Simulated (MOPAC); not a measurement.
# C4H7F (SMILES C/C=C\CF) at AM1

Aim: the vertical ionisation energy of C4H7F at AM1, from 2 runs. 

The results are computed with MOPAC 23.2.5.

6 further runs of the same task are left out: 6 set aside as unsound or not needed.

## 1. The system as given

The species is C4H7F (12 atoms), meant as a singlet with charge 0. As SMILES, `C/C=C\CF`. Geometry: optimised at AM1. This is a higher conformer, about 13 kJ/mol above the lowest found by a separate search.

Bond lengths: C1–C2 1.475 Å, C2–C3 1.335 Å, C3–C4 1.495 Å, C4–F5 1.383 Å, C1–H6 1.120 Å, C1–H7 1.119 Å, C1–H8 1.118 Å, C2–H9 1.104 Å, C3–H10 1.102 Å, C4–H11 1.128 Å, C4–H12 1.128 Å. Some angles: C1–C2–C3 125.8°, C2–C3–C4 124.1°, C3–C4–F5 112.2°, C1–C2–H9 114.6°, C3–C2–H9 119.6°, C2–C1–H6 109.9°, C2–C1–H7 110.0°, C2–C1–H8 112.3°, C2–C3–H10 121.0°, C4–C3–H10 114.9°.

## 2. The harmonic vibrations at AM1

c4h7f.mop reads:

```
AM1 FORCE THERMO(200,600,200) THREADS=1 AUX(PRECISION=6)
C4H7F

C -1.552064 1 -0.478583 1 0.212212 1
C -0.482603 1 -0.530462 1 -0.802244 1
C 0.716701 1 0.047440 1 -0.702780 1
C 1.163546 1 0.851969 1 0.475166 1
F 2.449554 1 1.337514 1 0.319946 1
H -1.755460 1 -1.507541 1 0.603876 1
H -2.496127 1 -0.089222 1 -0.245974 1
H -1.284878 1 0.178424 1 1.075940 1
H -0.734745 1 -1.110098 1 -1.707775 1
H 1.460022 1 -0.044011 1 -1.511747 1
H 0.471283 1 1.729559 1 0.625228 1
H 1.136836 1 0.215857 1 1.405940 1
```

The run is started by

```bash
$ mopac c4h7f.mop
```

c4h7f.out (excerpt; [...] marks lines left out):

```text
MOPAC v23.2.5
AM1 CALCULATION RESULTS
[...]
           Empirical Formula: C4 H7 F  =    12 atoms
      MOLECULAR POINT GROUP   :   Cs
[...]
 DIPOLE           X         Y         Z       TOTAL
 POINT-CHG.    -1.476    -1.252     0.012     1.936
 HYBRID         0.032    -0.063     0.000     0.070
 SUM           -1.444    -1.315     0.012     1.953
          GRADIENT NORM =   0.13555
[...]
          ZERO POINT ENERGY      65.170 KCAL/MOL
[...]
 FREQUENCY            61.84         C  4 -- F  5         +24.9% (992.0%)      0.0%
[...]
 FREQUENCY           253.57         C  1 -- C  2         +16.7% (251.2%)      0.0%
[...]
 FREQUENCY          3047.80         C  4 -- H 11         +49.0% ( 69.0%)     97.1%
[...]
 FREQUENCY          3121.16         C  1 -- H  8         +40.8% ( 61.8%)     97.1%
[...]
 FREQUENCY          3153.79         C  2 -- H  9         +80.1% ( 90.3%)    100.0%
[...]
 FREQUENCY          3171.50         C  3 -- H 10         +82.8% ( 91.9%)    100.0%
[...]
   TEMP. (K)   PARTITION FUNCTION   H.O.F.    ENTHALPY  HEAT CAPACITY ENTROPY
                                   KCAL/MOL   CAL/MOLE    CAL/K/MOL  CAL/K/MOL
 298.00  VIB.     0.9143D+01                  1615.0671    12.3056     9.8173
         ROT.     0.9571D+05                   888.2803     2.9808    25.7723
         INT.     0.8751D+06                  2503.3474    15.2864    35.5896
         TRA.     0.6166D+27                  1480.4672     4.9680    38.8222
         TOT.                      -50.495    3983.8146    20.2544    74.4117
 200.00  VIB.     0.3881D+01                   662.6429     7.2888     6.0080
         ROT.     0.5262D+05                   596.1613     2.9808    24.5836
[...]
           FORCE CONSTANT IN CARTESIAN COORDINATES (Millidynes/A)
    ATOM   CHEMICAL       X               Y               Z
   NUMBER   SYMBOL  FORCE CONSTANT  FORCE CONSTANT  FORCE CONSTANT
      1       C        9.407644        8.148797        7.638008
      2       C       12.198844       13.148098        2.512538
      3       C       11.479851       13.892814        2.431206
      4       C        9.767010       10.186352        7.688585
      5       F        5.732818        5.244232        0.750062
      6       H        1.397947        1.782052        3.673045
      7       H        1.395153        1.789796        3.668094
      8       H        1.490172        4.595551        0.709035
      9       H        1.680681        4.739285        0.366317
     10       H        5.540213        0.930283        0.359342
[...]
 * JOB ENDED NORMALLY *
[...]
```

Run time: 0.18 s. Hardware: 1 thread of Intel Xeon Platinum 8375C at 2.90GHz (Ice Lake), shared host.

## 3. The doublet cation: the energy at AM1

job.mop reads:

```
AM1 DISP UHF CHARGE=1 1SCF THREADS=1 AUX(PRECISION=6)
C4H7F, AM1

C     -1.552064 1    -0.478583 1     0.212212 1
C     -0.482603 1    -0.530462 1    -0.802244 1
C      0.716701 1     0.047440 1    -0.702780 1
C      1.163546 1     0.851969 1     0.475166 1
F      2.449554 1     1.337514 1     0.319946 1
H     -1.755460 1    -1.507541 1     0.603876 1
H     -2.496127 1    -0.089222 1    -0.245974 1
H     -1.284878 1     0.178424 1     1.075940 1
H     -0.734745 1    -1.110098 1    -1.707775 1
H      1.460022 1    -0.044011 1    -1.511747 1
H      0.471283 1     1.729559 1     0.625228 1
H      1.136836 1     0.215857 1     1.405940 1
```

The run is started by

```bash
$ mopac job.mop
```

job.out (excerpt; [...] marks lines left out):

```text
MOPAC v23.2.5
AM1 CALCULATION RESULTS
[...]
           Empirical Formula: C4 H7 F  =    12 atoms
      MOLECULAR POINT GROUP   :   Cs
[...]
     SCF FIELD WAS ACHIEVED
[...]
                              SUM =        169.17643 KCAL/MOL = FINAL HEAT OF FORMATION
          TOTAL ENERGY            =      -1084.26917 EV
          ELECTRONIC ENERGY       =      -3318.42653 EV
          CORE-CORE REPULSION     =       2234.15735 EV
          COSMO AREA              =        117.72 SQUARE ANGSTROMS
          COSMO VOLUME            =        103.08 CUBIC ANGSTROMS
          IONIZATION POTENTIAL    =         16.595178 EV
          ALPHA SOMO LUMO (EV)    =        -16.595 -6.578
          BETA  SOMO LUMO (EV)    =        -17.265 -9.115
          NO. OF ALPHA ELECTRONS  =         15
          NO. OF BETA  ELECTRONS  =         14
          MOLECULAR WEIGHT        =         74.0977         POINT GROUP:  Cs
[...]
              NET ATOMIC CHARGES AND DIPOLE CONTRIBUTIONS
  ATOM NO.   TYPE          CHARGE      No. of ELECS.   s-Pop       p-Pop
    1          C          -0.275301        4.2753     1.23055     3.04475
    2          C           0.093257        3.9067     1.26303     2.64371
    3          C           0.020037        3.9800     1.27762     2.70234
    4          C          -0.012972        4.0130     1.22539     2.78758
    5          F          -0.104034        7.1040     1.92774     5.17630
    6          H           0.195785        0.8042     0.80421
    7          H           0.190988        0.8090     0.80901
    8          H           0.125355        0.8746     0.87465
    9          H           0.194417        0.8056     0.80558
   10          H           0.210478        0.7895     0.78952
   11          H           0.181076        0.8189     0.81892
   12          H           0.180916        0.8191     0.81908
 DIPOLE           X         Y         Z       TOTAL
 POINT-CHG.    -4.605    -2.624    -1.038     5.401
 HYBRID         0.046    -0.077    -0.190     0.210
 SUM           -4.559    -2.701    -1.229     5.440
[...]
                    (S**2)  =    0.754303
[...]
 * JOB ENDED NORMALLY *
[...]
```

Wall time 0.06 s (1 thread of Intel Xeon Platinum 8375C at 2.90GHz (Ice Lake), shared host).

## 4. Summary of results

Level: AM1.

```
                                          quantity           value
                     run 2, AM1: heat of formation  -50.5 kcal/mol
            run 2, AM1: lowest harmonic wavenumber         62 cm⁻¹
           run 2, AM1: highest harmonic wavenumber       3172 cm⁻¹
                     run 2, AM1: zero-point energy    272.7 kJ/mol
                      doublet cation: total energy    -39.84616 Eh
        doublet cation: HOMO energy (over α and β)       -16.59 eV
        doublet cation: LUMO energy (over α and β)        -9.12 eV
                 doublet cation: heat of formation  169.2 kcal/mol
                              doublet cation: ⟨S²⟩           0.754
vertical ionisation energy (to the doublet cation)        9.526 eV
```

Removing an electron at fixed nuclei costs 9.53 eV (919 kJ/mol). All 30 modes (run 2, AM1) are real, so the shape is a minimum at this level.
